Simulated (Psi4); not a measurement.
# HF/heavy-aug-cc-pVDZ (density fitting) run of SiH2Cl− (SMILES [SiH2-]Cl), part 2 of 2

Psi4 1.11. Earlier steps stand in the parts before.

## Step 3: The triplet

run.py

```python
import psi4

psi4.set_memory('1600 MB')
psi4.set_num_threads(1)
psi4.set_output_file('clh2si.out', False)

geom = psi4.geometry("""
-1 3
Si    -0.487890     0.431230     0.253920
Cl     1.672110    -0.122480     0.774530
H     -0.971070    -0.977580     0.165380
H     -0.213160     0.668840    -1.193830
""")

psi4.set_options({
    'basis': 'heavy-aug-cc-pVDZ',
    'reference': 'uhf',
    'scf_type': 'mem_df',
})

e_tot = psi4.gradient('scf', molecule=geom)
print('gradient / Eh bohr^-1')
print(e_tot.np.round(6))
```

On the command line:

```bash
$ python run.py
```

clh2si.out:

```text
Psi4 1.11 release

gradient() will perform analytic gradient computation.

   => Loading Basis Set <=

    Name: HEAVY-AUG-CC-PVDZ
    Role: ORBITAL
    Keyword: BASIS

         ---------------------------------------------------------
                                   SCF
                              UHF Reference
                        1 Threads,   1525 MiB Core
         ---------------------------------------------------------

  ==> Geometry <==

    Molecular point group: c1
    Full point group: C1

    Geometry (in Angstrom), charge = -1, multiplicity = 3:

       Center              X                  Y                   Z               Mass
    ------------   -----------------  -----------------  -----------------  -----------------
         SI          -1.159497897425     0.316233314501    -0.256410966636    27.976926534650
         CL           1.000502102575    -0.237476685499     0.264199033364    34.968852682000
         H           -1.642677897425    -1.092576685499    -0.344950966636     1.007825032230
         H           -0.884767897425     0.553843314501    -1.704160966636     1.007825032230

  Running in c1 symmetry.

  Rotational constants: A =      3.90875  B =      0.19344  C =      0.19155 [cm^-1]
  Rotational constants: A = 117181.38080  B =   5799.06335  C =   5742.40283 [MHz]
  Nuclear repulsion =   71.497305364403658

  Charge       = -1
  Multiplicity = 3
  Electrons    = 34
  Nalpha       = 18
  Nbeta        = 16

  ==> Algorithm <==

  SCF Algorithm Type is MEM_DF.
  DIIS enabled.
  MOM disabled.
  Fractional occupation disabled.
  Guess Type is SAD.
  Energy threshold   = 1.00e-08
  Density threshold  = 1.00e-08
  Integral threshold = 1.00e-12

  ==> Primary Basis <==

  Basis Set: HEAVY-AUG-CC-PVDZ
    Blend: HEAVY-AUG-CC-PVDZ
    Number of shells: 28
    Number of basis functions: 64
    Number of Cartesian functions: 68
    Spherical Harmonics?: true
    Max angular momentum: 2

   => Loading Basis Set <=

    Name: (HEAVY-AUG-CC-PVDZ AUX)
    Role: JKFIT
    Keyword: DF_BASIS_SCF

  ==> Integral Setup <==

  DFHelper Memory: AOs need 0.011 GiB; user supplied 1.118 GiB.
  SCF_SUBTYPE=INCORE selected. In-core MEM_DF algorithm will be used.
  Using in-core AOs.

  ==> MemDFJK: Density-Fitted J/K Matrices <==

    J tasked:                   Yes
    K tasked:                   Yes
    wK tasked:                   No
    Memory [MiB]:              1144
    Algorithm:                 Core
    Schwarz Cutoff:           1E-12
    Mask sparsity (%):       0.0000
    Fitting Condition:        1E-10

   => Auxiliary Basis Set <=

  Basis Set: (HEAVY-AUG-CC-PVDZ AUX)
    Blend: HEAVY-AUG-CC-PVDZ-JKFIT
    Number of shells: 98
    Number of basis functions: 302
    Number of Cartesian functions: 350
    Spherical Harmonics?: true
    Max angular momentum: 3

  Minimum eigenvalue in the overlap matrix is 4.5736459129E-03.
  Reciprocal condition number of the overlap matrix is 9.2543712670E-04.
    Using symmetric orthogonalization.

  ==> Pre-Iterations <==

  SCF Guess: Superposition of Atomic Densities via on-the-fly atomic UHF (no occupation information).

   -------------------------
    Irrep   Nso     Nmo
   -------------------------
     A         64      64
   -------------------------
    Total      64      64
   -------------------------

  ==> Iterations <==

                           Total Energy        Delta E     RMS |[F,P]|

   @DF-UHF iter SAD:  -748.96749169436669   -7.48967e+02   0.00000e+00
   @DF-UHF iter   1:  -749.49906003621970   -5.31568e-01   3.49550e-03 DIIS/ADIIS
   @DF-UHF iter   2:  -749.54754620789799   -4.84862e-02   1.57416e-03 DIIS/ADIIS
   @DF-UHF iter   3:  -749.55592444494368   -8.37824e-03   4.60760e-04 DIIS/ADIIS
   @DF-UHF iter   4:  -749.55902074248490   -3.09630e-03   2.01763e-04 DIIS/ADIIS
   @DF-UHF iter   5:  -749.56001591045128   -9.95168e-04   1.20452e-04 DIIS/ADIIS
   @DF-UHF iter   6:  -749.56051114583670   -4.95235e-04   7.42250e-05 DIIS
   @DF-UHF iter   7:  -749.56077009409432   -2.58948e-04   5.02330e-05 DIIS
   @DF-UHF iter   8:  -749.56093428806787   -1.64194e-04   2.35478e-05 DIIS
   @DF-UHF iter   9:  -749.56097275556567   -3.84675e-05   7.80987e-06 DIIS
   @DF-UHF iter  10:  -749.56097581315885   -3.05759e-06   2.81137e-06 DIIS
   @DF-UHF iter  11:  -749.56097606222932   -2.49070e-07   1.37099e-06 DIIS
   @DF-UHF iter  12:  -749.56097613141867   -6.91894e-08   5.48802e-07 DIIS
   @DF-UHF iter  13:  -749.56097613986594   -8.44727e-09   1.81846e-07 DIIS
   @DF-UHF iter  14:  -749.56097614079351   -9.27571e-10   7.88556e-08 DIIS
   @DF-UHF iter  15:  -749.56097614103305   -2.39538e-10   3.47318e-08 DIIS
   @DF-UHF iter  16:  -749.56097614109115   -5.80940e-11   1.55812e-08 DIIS
   @DF-UHF iter  17:  -749.56097614110206   -1.09139e-11   7.18052e-09 DIIS
  Energy and wave function converged.

  ==> Post-Iterations <==

   @Spin Contamination Metric:   5.215115057E-03
   @S^2 Expected:                2.000000000E+00
   @S^2 Observed:                2.005215115E+00
   @S   Expected:                1.000000000E+00
   @S   Observed:                1.000000000E+00

    Orbital Energies [Eh]
    ---------------------

    Alpha Occupied:

       1A   -104.630796     2A    -68.671922     3A    -10.357720
       4A     -7.825881     5A     -7.822437     6A     -7.821847
       7A     -6.014590     8A     -4.123103     9A     -4.118712
      10A     -4.115457    11A     -0.891435    12A     -0.558108
      13A     -0.339124    14A     -0.332297    15A     -0.293739
      16A     -0.262112    17A     -0.220273    18A      0.013139

    Alpha Virtual:

      19A      0.180209    20A      0.181167    21A      0.185230
      22A      0.227286    23A      0.258314    24A      0.282668
      25A      0.288230    26A      0.288569    27A      0.344826
      28A      0.392066    29A      0.397232    30A      0.411278
      31A      0.434925    32A      0.502747    33A      0.504470
      34A      0.637897    35A      0.641781    36A      0.648968
      37A      0.667251    38A      0.673767    39A      0.714381
      40A      0.728668    41A      0.775544    42A      0.779667
      43A      0.816667    44A      0.872526    45A      0.899449
      46A      0.903809    47A      0.952582    48A      1.140727
      49A      1.156217    50A      1.220800    51A      1.309541
      52A      1.401154    53A      1.592869    54A      1.593330
      55A      1.611944    56A      1.657741    57A      1.664776
      58A      1.745216    59A      1.763798    60A      1.865447
      61A      2.038542    62A      2.086404    63A      2.392058
      64A      2.397050

    Beta Occupied:

       1A   -104.628622     2A    -68.664034     3A    -10.355004
       4A     -7.820963     5A     -7.820413     6A     -7.819077
       7A     -6.001606     8A     -4.109908     9A     -4.108221
      10A     -4.102320    11A     -0.873905    12A     -0.498427
      13A     -0.322753    14A     -0.298652    15A     -0.270357
      16A     -0.254296

    Beta Virtual:

      17A      0.153016    18A      0.178114    19A      0.186926
      20A      0.206812    21A      0.226065    22A      0.267370
      23A      0.293204    24A      0.294195    25A      0.323145
      26A      0.329069    27A      0.363791    28A      0.420492
      29A      0.425290    30A      0.435185    31A      0.465991
      32A      0.518886    33A      0.536806    34A      0.645009
      35A      0.653313    36A      0.669451    37A      0.677387
      38A      0.715115    39A      0.729519    40A      0.743857
      41A      0.808190    42A      0.818100    43A      0.844934
      44A      0.918345    45A      0.925970    46A      0.940644
      47A      0.978134    48A      1.151591    49A      1.159555
      50A      1.238360    51A      1.313184    52A      1.419287
      53A      1.598163    54A      1.599238    55A      1.625706
      56A      1.665969    57A      1.674963    58A      1.755271
      59A      1.771434    60A      1.877551    61A      2.049794
      62A      2.094389    63A      2.399360    64A      2.406692

    Final Occupation by Irrep:
              A
    DOCC [    16 ]
    SOCC [     2 ]
    NA   [    18 ]
    NB   [    16 ]

  @DF-UHF Final Energy:  -749.56097614110206

   => Energetics <=

    Nuclear Repulsion Energy =             71.4973053644036582
    One-Electron Energy =               -1185.7815905015302178
    Two-Electron Energy =                 364.7233089960244001
    Total Energy =                       -749.5609761411021736

  UHF NO Occupations:
  HONO-2 :   16  A 1.9986099
  HONO-1 :   17  A 1.0000000
  HONO-0 :   18  A 1.0000000
  LUNO+0 :   19  A 0.0013901
  LUNO+1 :   20  A 0.0007779
  LUNO+2 :   21  A 0.0002238
  LUNO+3 :   22  A 0.0001473

Computation Completed

Properties will be evaluated at   0.000000,   0.000000,   0.000000 [a0]

Properties computed using the SCF density matrix

 Multipole Moments:

 ------------------------------------------------------------------------------------
     Multipole            Electronic (a.u.)      Nuclear  (a.u.)        Total (a.u.)
 ------------------------------------------------------------------------------------

 L = 1.  Multiply by 2.5417464519 to convert [e a0] to [Debye]
 Dipole X            :          5.4481762           -3.3105746            2.1376017
 Dipole Y            :         -0.1150587           -0.2807578           -0.3958165
 Dipole Z            :          2.8762061           -2.1684265            0.7077796
 Magnitude           :                                                    2.2862553

 ------------------------------------------------------------------------------------

	total time  =          1 seconds =       0.02 minutes

         ------------------------------------------------------------
                                   SCF GRAD
         ------------------------------------------------------------

  ==> Geometry <==

    Molecular point group: c1
    Full point group: C1

    Geometry (in Angstrom), charge = -1, multiplicity = 3:

       Center              X                  Y                   Z               Mass
    ------------   -----------------  -----------------  -----------------  -----------------
         SI          -1.159497897425     0.316233314501    -0.256410966636    27.976926534650
         CL           1.000502102575    -0.237476685499     0.264199033364    34.968852682000
         H           -1.642677897425    -1.092576685499    -0.344950966636     1.007825032230
         H           -0.884767897425     0.553843314501    -1.704160966636     1.007825032230

  Nuclear repulsion =   71.497305364403658

  ==> Basis Set <==

  Basis Set: HEAVY-AUG-CC-PVDZ
    Blend: HEAVY-AUG-CC-PVDZ
    Number of shells: 28
    Number of basis functions: 64
    Number of Cartesian functions: 68
    Spherical Harmonics?: true
    Max angular momentum: 2

  ==> DFJKGrad: Density-Fitted SCF Gradients <==

    Gradient:                    1
    J tasked:                  Yes
    K tasked:                  Yes
    wK tasked:                  No
    Integrals threads:           1
    Memory [MiB]:             1144
    Schwarz Cutoff:          1E-12
    Fitting Condition:       1E-10

   => Auxiliary Basis Set <=

  Basis Set: (HEAVY-AUG-CC-PVDZ AUX)
    Blend: HEAVY-AUG-CC-PVDZ-JKFIT
    Number of shells: 98
    Number of basis functions: 302
    Number of Cartesian functions: 350
    Spherical Harmonics?: true
    Max angular momentum: 3

  -Total Gradient:
     Atom            X                  Y                   Z
    ------   -----------------  -----------------  -----------------
       1        0.004835552451     0.018969045953     0.026124220221
       2       -0.013470878237     0.000266985689    -0.007264074977
       3        0.007127525887    -0.003277295444    -0.014572593662
       4        0.001507799905    -0.015958736197    -0.004287551582

	total time  =          0 seconds =       0.00 minutes
```

On the terminal:

```text
gradient / Eh bohr^-1
[[ 0.004836  0.018969  0.026124]
 [-0.013471  0.000267 -0.007264]
 [ 0.007128 -0.003277 -0.014573]
 [ 0.001508 -0.015959 -0.004288]]
```

Wall time 2 s (1 thread of Intel Xeon 6975P-C (Granite Rapids), shared host); peak memory 0.26 GiB.

## Step 4: Outcome

What follows sums up all 2 parts.

Level: HF/heavy-aug-cc-pVDZ (density fitting).

| quantity | value |
| --- | --- |
| singlet: total energy | -749.63816 Eh |
| singlet: HOMO energy | -2.48 eV |
| singlet: LUMO energy | 4.79 eV |
| singlet: HOMO–LUMO gap (to an unbound level, set by the basis) | 7.28 eV |
| singlet: largest force on an atom | 1.166 eV/Å |
| triplet: total energy | -749.56098 Eh |
| triplet: HOMO energy (highest over α and β) | 0.36 eV |
| triplet: LUMO energy (lowest over α and β) | 4.16 eV |
| triplet: ⟨S²⟩ | 2.005 |
| triplet: largest force on an atom | 1.679 eV/Å |
| vertical energy of the triplet above the singlet | 2.100 eV |

**Reading.** At this shape the triplet lies 2.10 eV (48 kcal/mol) above the singlet. Its highest level lies above zero, so the electron may be held by the basis, which then sets this gap. The largest force (singlet) is 1.17 eV/Å: the shape isn't a stationary point for this species at this level. The HOMO (triplet) lies at positive energy, 0.36 eV: the electron is unbound at this level or held by a compact basis; values depend on the basis.
